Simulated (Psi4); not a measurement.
# O3 (ozone): CCSD(T)/def2-SVP (density fitting with cc-pvdz-jkfit, sweep point 2)

What is the vertical ionisation energy of O3 (ozone) at CCSD(T)/def2-SVP (density fitting with cc-pvdz-jkfit, sweep point 2)? 

The results are computed with Psi4 1.11.

2 further runs of the same task are left out: 2 set aside as unsound or not needed.

### 1 Starting point

O3: 3 atoms, total charge 0, spin state singlet. SMILES: `O=[O+][O-]`. The shape is that of a PBE0-D4/def2-TZVP optimisation.

Bond lengths: O1–O2 1.238 Å, O2–O3 1.238 Å. Angles: O1–O2–O3 118.4°.

### 2 The energy at CCSD(T)/def2-SVP (density fitting with cc-pvdz-jkfit, sweep point 2)

Contents of input.in:

```
memory 1600 MB

molecule system {
  0 1
  O      0.848700    -0.535900     0.409500
  O     -0.228900    -0.317600    -0.159400
  O     -0.619800     0.853500    -0.250100
  units angstrom
  symmetry c1
}

set basis def2-SVP
set puream true
set scf_type df
set num_frozen_docc 3
set df_basis_scf cc-pvdz-jkfit

energy('ccsd(t)')
```

Command:

```bash
$ psi4 input.in input.out -n 1
```

input.out:

```text
[...]
  Running in c1 symmetry.
[...]
  Nuclear repulsion =   70.641648328371076
[...]
  Multiplicity = 1
[...]
  Nalpha       = 12
  Nbeta        = 12
[...]
    Number of basis functions: 42
[...]
   @DF-RHF iter   1:  -223.90066157508795   -3.75916e-01   1.60600e-02 ADIIS/DIIS
[...]
   @DF-RHF iter  13:  -224.06847122005527   -1.39266e-12   3.14374e-09 DIIS
[...]
    Orbital Energies [Eh]
    ---------------------
    Doubly Occupied:
       1A    -20.910943     2A    -20.695365     3A    -20.695232
       4A     -1.780027     5A     -1.447245     6A     -1.060745
       7A     -0.851526     8A     -0.811483     9A     -0.808039
      10A     -0.567848    11A     -0.547978    12A     -0.491595
[...]
  @DF-RHF Final Energy:  -224.06847122005527
   => Energetics <=
    Nuclear Repulsion Energy =             70.6416483283710761
    One-Electron Energy =                -448.0841864164351591
    Two-Electron Energy =                 153.3740668680088390
    Total Energy =                       -224.0684712200552724
[...]
 Multipole Moments:
 ------------------------------------------------------------------------------------
     Multipole            Electronic (a.u.)      Nuclear  (a.u.)        Total (a.u.)
 ------------------------------------------------------------------------------------
 L = 1.  Multiply by 2.5417464519 to convert [e a0] to [Debye]
 Dipole X            :         -0.2135703            0.0000000           -0.2135703
 Dipole Y            :         -0.2455644           -0.0000000           -0.2455644
 Dipole Z            :         -0.0000000            0.0000000           -0.0000000
 Magnitude           :                                                    0.3254446
[...]
      * MP2 total energy                      = -224.687427420910097
[...]
      * CCSD total energy                     = -224.668406722886175
[...]
      * CCSD(T) total energy                  = -224.698602194857983
[...]
```

Wall time 12 s (1 thread of AMD EPYC 7R43 (Zen 3), shared host); peak memory 0.19 GiB.

### 3 The doublet cation, same level

Contents of o3.inp:

```
memory 1600 mb

molecule m {
  1 2
  O      0.848700    -0.535900     0.409500
  O     -0.228900    -0.317600    -0.159400
  O     -0.619800     0.853500    -0.250100
  symmetry c1
}

set globals {
  basis def2-SVP
  reference uhf
  puream true
  scf_type df
  num_frozen_docc 3
  df_basis_scf cc-pvdz-jkfit
  maxiter 150
}

energy_value, wavefunction = energy('ccsd(t)', return_wfn=True)
```

Command:

```bash
$ psi4 -n 1 o3.inp o3.out
```

o3.out:

```text
[...]
  Running in c1 symmetry.
[...]
  Nuclear repulsion =   70.641648328371076
[...]
  Multiplicity = 2
[...]
  Nalpha       = 12
  Nbeta        = 11
[...]
    Number of basis functions: 42
[...]
   @DF-UHF iter   1:  -223.28963465730459    2.35110e-01   2.00685e-02 DIIS/ADIIS
[...]
   @DF-UHF iter  34:  -223.57402159497127    0.00000e+00   2.61257e-09 DIIS
[...]
   @S^2 Observed:                8.080022353E-01
[...]
    Orbital Energies [Eh]
    ---------------------
    Alpha Occupied:
       1A    -21.339985     2A    -21.147305     3A    -21.147165
       4A     -2.195219     5A     -1.876413     6A     -1.482929
       7A     -1.265857     8A     -1.225843     9A     -1.196241
      10A     -1.008625    11A     -1.003979    12A     -0.901925
    Alpha Virtual:
      13A     -0.424005    14A     -0.037487    15A      0.053051
      16A      0.530535    17A      0.664510    18A      0.703833
      19A      0.707302    20A      0.765731    21A      0.786640
      22A      0.851442    23A      0.872444    24A      0.894084
      25A      0.956441    26A      1.076776    27A      1.113879
[...]
  @DF-UHF Final Energy:  -223.57402159497127
   => Energetics <=
    Nuclear Repulsion Energy =             70.6416483283710761
    One-Electron Energy =                -438.4604856027766004
    Two-Electron Energy =                 144.2448156794342253
    Total Energy =                       -223.5740215949712706
  UHF NO Occupations:
  HONO-2 :   10  A 1.9966604
  HONO-1 :   11  A 1.9770322
[...]
 Multipole Moments:
 ------------------------------------------------------------------------------------
     Multipole            Electronic (a.u.)      Nuclear  (a.u.)        Total (a.u.)
 ------------------------------------------------------------------------------------
 L = 1.  Multiply by 2.5417464519 to convert [e a0] to [Debye]
 Dipole X            :         -0.0744191            0.0000000           -0.0744191
 Dipole Y            :         -0.0855510           -0.0000000           -0.0855510
 Dipole Z            :         -0.0000000            0.0000000           -0.0000000
 Magnitude           :                                                    0.1133894
[...]
      * MP2 total energy                      = -224.251835988044462
[...]
      * CCSD total energy                     = -224.199364386156418
[...]
      * CCSD(T) total energy                     = -224.243274939250028
[...]
```

It took 22 s on 1 thread of AMD EPYC 7R43 (Zen 3), shared host; peak memory 0.2 GiB.

### 4 Summary of results

Level: CCSD(T)/def2-SVP (density fitting with cc-pvdz-jkfit, sweep point 2), 3 core orbitals frozen.

```
                                                                  quantity          value
                                                  singlet O3: total energy  -224.69860 Eh
                           singlet O3: HOMO energy (Hartree–Fock orbitals)      -13.38 eV
                           singlet O3: LUMO energy (Hartree–Fock orbitals)       -0.85 eV
                         singlet O3: HOMO–LUMO gap (Hartree–Fock orbitals)       12.53 eV
                   singlet O3: correlation energy (3 core orbitals frozen)     -629.6 mEh
                                                singlet O3: (T) correction     -30.20 mEh
                                                 singlet O3: T1 diagnostic          0.024
                                              doublet cation: total energy  -224.24327 Eh
doublet cation: HOMO energy (Hartree–Fock orbitals) (highest over α and β)      -22.32 eV
 doublet cation: LUMO energy (Hartree–Fock orbitals) (lowest over α and β)      -11.99 eV
               doublet cation: correlation energy (3 core orbitals frozen)     -668.6 mEh
                                            doublet cation: (T) correction     -43.91 mEh
                         doublet cation: ⟨S²⟩ of the reference determinant          0.808
                                             doublet cation: T1 diagnostic          0.047
                        vertical ionisation energy (to the doublet cation)      12.390 eV
```

Removing an electron at fixed nuclei costs 12.39 eV (1195 kJ/mol). The T1 diagnostic (singlet O3) of 0.024 is above the customary mark for such species, so a single reference may not serve. The triples (singlet O3) make up 4.8 % of the correlation energy. The T1 diagnostic (doublet cation) of 0.047 is above the customary mark for such species, so a single reference may not serve. The triples (doublet cation) make up 6.6 % of the correlation energy.
